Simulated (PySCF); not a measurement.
# C3H5NO (SMILES OC1C=NC1) at B2PLYP/def2-SVP

What is the vertical ionisation energy of C3H5NO at B2PLYP/def2-SVP? Input form: a Python script.

The calculation is run with PySCF 2.14.0.

### Step 1. Starting point

C3H5NO has 10 atoms, charge 0, and is taken as a singlet. As SMILES, `OC1C=NC1`. The coordinates come from a GFN2-xTB relaxation. This is one conformer, not always the lowest.

Bond lengths: O1–C2 1.395 Å, C2–C3 1.503 Å, C3–N4 1.276 Å, C2–C5 1.559 Å, N4–C5 1.474 Å, O1–H6 0.964 Å, C2–H7 1.101 Å, C3–H8 1.075 Å, C5–H9 1.088 Å, C5–H10 1.089 Å. Some angles: O1–C2–C3 116.9°, O1–C2–C5 119.5°, C3–C2–C5 81.2°, C2–C3–N4 98.1°, C3–N4–C5 92.7°, C2–C5–N4 87.8°, O1–C2–H7 111.7°, C3–C2–H7 112.1°, C5–C2–H7 112.2°, C2–O1–H6 109.5°.

### Step 2. A single-point energy at B2PLYP/def2-SVP

File calc.py:

```python
from pyscf import gto, dft, mp

system = gto.M(
    atom='''
O       -1.611360       0.385990      -0.442750
C       -0.263450       0.032680      -0.507750
C        0.117830      -1.305590       0.060790
N        0.975000      -0.900240       0.914590
C        0.710990       0.517020       0.609180
H       -1.714350       1.309510      -0.697510
H        0.149660       0.187180      -1.516460
H       -0.182250      -2.314730      -0.157190
H        0.221370       1.019590       1.440560
H        1.596570       1.068590       0.296540
''',
    max_memory=1860,
    basis='def2-svp',
    verbose=3,
)

calc0 = dft.RKS(system)
calc0.xc = '0.53*HF + 0.47*B88, 0.73*LYP'
calc0.conv_tol = 1e-10
calc0.grids.level = 1
calc0.kernel()
if not calc0.converged:
    calc0 = calc0.newton().run(calc0.mo_coeff, calc0.mo_occ)

pt = mp.MP2(calc0, frozen=5).run()
energy = calc0.e_tot + 0.27 * pt.e_corr
print('PT2 part  %.8f' % (0.27 * pt.e_corr))
print('Final energy', energy)
```

Launch:

```bash
$ OMP_NUM_THREADS=1 python calc.py
```

The log of the run:

```text
converged SCF energy = -246.542617247653
E(RMP2) = -247.452135454954  E_corr = -0.909518207301437
E(SCS-RMP2) = -247.434625459377  E_corr = -0.892008211723671
PT2 part  -0.24556992
Final energy -246.78818716362431
```

Run time: 5.7 s. Hardware: 1 thread of Arm Neoverse V1, shared host; peak memory 0.33 GiB.

### Step 3. The doublet cation

File calc.py:

```python
from pyscf import gto, dft, mp

mol = gto.M(
    atom=[
    ('O', (-1.611360, 0.385990, -0.442750)),
    ('C', (-0.263450, 0.032680, -0.507750)),
    ('C', (0.117830, -1.305590, 0.060790)),
    ('N', (0.975000, -0.900240, 0.914590)),
    ('C', (0.710990, 0.517020, 0.609180)),
    ('H', (-1.714350, 1.309510, -0.697510)),
    ('H', (0.149660, 0.187180, -1.516460)),
    ('H', (-0.182250, -2.314730, -0.157190)),
    ('H', (0.221370, 1.019590, 1.440560)),
    ('H', (1.596570, 1.068590, 0.296540)),
],
    charge=1,
    max_memory=1860,
    basis='def2-svp',
    spin=1,
    verbose=3,
)

mf = dft.UKS(mol)
mf.xc = '0.53*HF + 0.47*B88, 0.73*LYP'
mf.conv_tol = 1e-10
mf.grids.level = 1
mf.kernel()
if not mf.converged:
    mf = mf.newton().run(mf.mo_coeff, mf.mo_occ)

pt = mp.MP2(mf, frozen=5).run()
etot = mf.e_tot + 0.27 * pt.e_corr
print('PT2 part  %.8f' % (0.27 * pt.e_corr))
print('Final energy', etot)
```

Launch:

```bash
$ OMP_NUM_THREADS=1 python calc.py
```

The log of the run:

```text
converged SCF energy = -246.199446858468  <S^2> = 0.77657237  2S+1 = 2.0263982
E(UMP2) = -247.08978803422  E_corr = -0.890341175752215
E(SCS-UMP2) = -247.06900857007  E_corr = -0.869561711602185
PT2 part  -0.24039212
Final energy -246.43983897592085
```

Run time: 14 s. Hardware: 1 thread of Arm Neoverse V1, shared host; peak memory 0.34 GiB.

### Step 4. What came out

Level: B2PLYP/def2-SVP, 5 core orbitals frozen.

```
                                                                quantity          value
                                            singlet C3H5NO: total energy  -246.78819 Eh
                                singlet C3H5NO: dipole moment (SCF part)         2.80 D
                       singlet C3H5NO: HOMO energy (SCF part's orbitals)       -8.57 eV
                       singlet C3H5NO: LUMO energy (SCF part's orbitals)        1.36 eV
                     singlet C3H5NO: HOMO–LUMO gap (SCF part's orbitals)        9.93 eV
                                            doublet cation: total energy  -246.43984 Eh
doublet cation: HOMO energy (SCF part's orbitals) (highest over α and β)      -15.66 eV
 doublet cation: LUMO energy (SCF part's orbitals) (lowest over α and β)      -10.04 eV
                                                    doublet cation: ⟨S²⟩          0.777
                      vertical ionisation energy (to the doublet cation)       9.479 eV
```

Removing an electron at fixed nuclei costs 9.48 eV (219 kcal/mol). −ε(HOMO) before ionisation, 8.57 eV, is 0.91 eV below this ionisation energy. Mulliken charges (singlet C3H5NO) run from -0.34 on O1 to +0.18 on H6. Mulliken charges (doublet cation) run from -0.26 on O1 to +0.23 on H6; they depend strongly on the basis.
